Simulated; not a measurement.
The cluster SiO₂⁺, relaxed as a quartet with UKS PBE0-D4/def2-TZVP, starting from the PBE0-D4/def2-TZVP geometry of the charge +1 doublet. Force threshold 0.02 eV/Å.

The structure holds 1 bond(s) between oxygen atoms. At PBE0-D4/def2-TZVP a doublet of charge 1 lies 3.83 eV below the quartet, each at its own geometry. Another isomer (doublet) lies 0.25 eV lower at r2SCAN-D4/def2-TZVP.

Start:

| atom | x (Å) | y (Å) | z (Å) |
| --- | --- | --- | --- |
| Si1 | -0.7300 | -0.7581 | -0.3069 |
| O2 | 0.4842 | 0.5240 | -0.4881 |
| O3 | 0.2458 | 0.2341 | 0.7950 |

(1) Estimate the energy that the relaxation releases and the steps that it takes.

(2) Does the start keep its bonding and symmetry?

(3) Predict the relaxed structure.

Results:

(1) 0.6 kcal/mol, in 4 steps; 3.5 s on 4 threads of Arm Neoverse V2 on a shared host. No frequencies were taken in this run, so the end may be a saddle point.

(2) By distances, no bond broke or formed. The bond that changes most is Si1–O2, from 1.78 to 1.74 Å (atoms count from 1). Point group C2v at the start, C2v at the end, both within 0.05 Å.

(3) 
```xyz
3

Si   -0.713   -0.741   -0.300
O     0.477    0.517   -0.500
O     0.236    0.224    0.800
```
Bond lengths: 2 × O–Si 1.74 Å; 1 × O–O 1.35 Å.
